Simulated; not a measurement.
A geometry relaxed with PBE-D3(BJ)/def2-TZVP run with an electronic-structure code, charge 0, multiplicity 1:

```xyz
7

C     -0.5708     0.0321    -0.0050
N      0.8617     0.1289     0.2925
H     -0.8341    -0.5249    -0.9262
H     -0.9903     1.0445    -0.0948
H     -1.0828    -0.4542     0.8379
H      1.3508     0.5793    -0.4831
H      1.2654    -0.8057     0.3787
```

Write the SMILES and the bond lengths and angles.

`CN`
Bond lengths (Å): C1–N2 1.466, C1–H3 1.108, C1–H4 1.100, C1–H5 1.100, N2–H6 1.022, N2–H7 1.022. Bond angles (°): N2–C1–H3 115.7, N2–C1–H4 109.2, N2–C1–H5 109.2, H3–C1–H4 107.7, H3–C1–H5 107.7, H4–C1–H5 107.0, C1–N2–H6 110.0, C1–N2–H7 110.0, H6–N2–H7 106.1.
